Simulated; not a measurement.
Born–Oppenheimer molecular dynamics of FH3Si + H4N (10 atoms, charge 1, multiplicity 1). It starts from a relaxed structure.

Level of theory: RKS PBE0-D4/def2-SVP.

```yaml
ensemble: NVE (velocity Verlet)
time_step: 0.5 fs
steps_asked: 150
starting_velocities_drawn_for: 300 K
masses: H 3.016 u
seed: 85456
```

Frames 0.5 fs apart, positions in Å.

Velocities at 20.0 fs (Å/ps):

```
N -3.14 -1.15 4.02
H -1.20 8.98 4.66
H 8.37 -8.74 -14.35
H 0.93 3.31 9.76
H -6.34 -0.62 -9.10
Si -0.56 -0.59 0.28
F 3.44 1.56 -3.93
H 1.42 1.67 11.35
H -5.50 2.61 0.91
H 0.43 -6.22 0.31
```

```xyz
10
Properties=species:S:1:pos:R:3 time_fs=20.0 energy_less_start_eV=0.120 T=184
N 0.066 0.035 -2.090
H 1.041 -0.316 -2.251
H 0.002 0.948 -2.567
H -0.047 0.115 -1.034
H -0.618 -0.584 -2.504
Si -0.135 -0.075 2.203
F 0.070 0.051 0.543
H 0.739 1.008 2.590
H 0.349 -1.451 2.594
H -1.583 0.240 2.413
10
Properties=species:S:1:pos:R:3 time_fs=20.5 energy_less_start_eV=0.116 T=188
N 0.065 0.035 -2.088
H 1.040 -0.311 -2.249
H 0.007 0.943 -2.574
H -0.047 0.117 -1.029
H -0.621 -0.585 -2.509
Si -0.135 -0.075 2.203
F 0.071 0.052 0.541
H 0.740 1.009 2.596
H 0.346 -1.450 2.594
H -1.583 0.236 2.414
10
Properties=species:S:1:pos:R:3 time_fs=21.0 energy_less_start_eV=0.113 T=191
N 0.064 0.034 -2.086
H 1.038 -0.307 -2.246
H 0.011 0.939 -2.581
H -0.046 0.119 -1.025
H -0.625 -0.586 -2.514
Si -0.135 -0.075 2.203
F 0.073 0.053 0.539
H 0.741 1.010 2.602
H 0.343 -1.448 2.594
H -1.583 0.233 2.414
10
Properties=species:S:1:pos:R:3 time_fs=21.5 energy_less_start_eV=0.111 T=193
N 0.063 0.034 -2.083
H 1.036 -0.302 -2.244
H 0.015 0.934 -2.587
H -0.046 0.120 -1.021
H -0.628 -0.587 -2.518
Si -0.136 -0.076 2.203
F 0.075 0.054 0.536
H 0.742 1.012 2.609
H 0.339 -1.446 2.595
H -1.582 0.230 2.414
10
Properties=species:S:1:pos:R:3 time_fs=22.0 energy_less_start_eV=0.111 T=193
N 0.062 0.034 -2.082
H 1.033 -0.298 -2.242
H 0.018 0.930 -2.593
H -0.046 0.122 -1.017
H -0.631 -0.588 -2.523
Si -0.136 -0.076 2.203
F 0.076 0.054 0.534
H 0.744 1.014 2.616
H 0.336 -1.443 2.595
H -1.581 0.226 2.415
10
Properties=species:S:1:pos:R:3 time_fs=22.5 energy_less_start_eV=0.113 T=191
N 0.061 0.034 -2.079
H 1.030 -0.294 -2.239
H 0.022 0.925 -2.599
H -0.046 0.124 -1.014
H -0.635 -0.590 -2.527
Si -0.137 -0.077 2.203
F 0.078 0.055 0.532
H 0.746 1.016 2.624
H 0.332 -1.441 2.595
H -1.580 0.222 2.415
10
Properties=species:S:1:pos:R:3 time_fs=23.0 energy_less_start_eV=0.117 T=187
N 0.060 0.033 -2.078
H 1.026 -0.290 -2.237
H 0.025 0.921 -2.604
H -0.047 0.126 -1.011
H -0.638 -0.591 -2.531
Si -0.137 -0.077 2.203
F 0.080 0.056 0.530
H 0.748 1.018 2.632
H 0.329 -1.438 2.595
H -1.579 0.218 2.416
10
Properties=species:S:1:pos:R:3 time_fs=23.5 energy_less_start_eV=0.124 T=180
N 0.060 0.033 -2.076
H 1.023 -0.287 -2.235
H 0.029 0.917 -2.609
H -0.047 0.128 -1.009
H -0.640 -0.593 -2.534
Si -0.137 -0.077 2.203
F 0.081 0.056 0.528
H 0.750 1.020 2.641
H 0.325 -1.435 2.595
H -1.578 0.213 2.416
10
Properties=species:S:1:pos:R:3 time_fs=24.0 energy_less_start_eV=0.132 T=173
N 0.059 0.033 -2.074
H 1.019 -0.283 -2.232
H 0.032 0.912 -2.614
H -0.048 0.129 -1.008
H -0.642 -0.594 -2.537
Si -0.138 -0.078 2.203
F 0.083 0.057 0.526
H 0.752 1.022 2.649
H 0.321 -1.432 2.595
H -1.577 0.209 2.417
10
Properties=species:S:1:pos:R:3 time_fs=24.5 energy_less_start_eV=0.141 T=164
N 0.059 0.033 -2.072
H 1.015 -0.281 -2.230
H 0.034 0.908 -2.617
H -0.049 0.131 -1.006
H -0.644 -0.595 -2.540
Si -0.138 -0.078 2.203
F 0.084 0.057 0.523
H 0.754 1.025 2.658
H 0.317 -1.429 2.595
H -1.576 0.205 2.417
10
Properties=species:S:1:pos:R:3 time_fs=25.0 energy_less_start_eV=0.151 T=155
N 0.058 0.033 -2.071
H 1.011 -0.279 -2.228
H 0.037 0.904 -2.621
H -0.050 0.133 -1.006
H -0.645 -0.596 -2.541
Si -0.138 -0.078 2.203
F 0.086 0.058 0.521
H 0.756 1.027 2.667
H 0.312 -1.426 2.595
H -1.575 0.200 2.418
10
Properties=species:S:1:pos:R:3 time_fs=25.5 energy_less_start_eV=0.160 T=146
N 0.057 0.033 -2.069
H 1.008 -0.278 -2.226
H 0.039 0.901 -2.624
H -0.051 0.135 -1.005
H -0.645 -0.596 -2.543
Si -0.138 -0.078 2.203
F 0.087 0.058 0.519
H 0.758 1.029 2.676
H 0.308 -1.423 2.595
H -1.574 0.196 2.419
```

Of the whole run (75 fs, mean temperature of the second half 140 K): The conserved energy stayed within 0.055 meV per atom of its start (net change 0.028 meV per atom), so the integration is sound. The temperature averaged 0.47 of the 300 K drawn at the start: a run that starts near a minimum puts about half its kinetic energy into the potential. A run of 0.075 ps of so small a system gives no equilibrium averages. Limits of this set-up: the dipole of an ion depends on the origin.

The run took 3.3 min on 1 thread of Arm Neoverse V2, with other jobs on the host, peak memory 0.13 GiB.
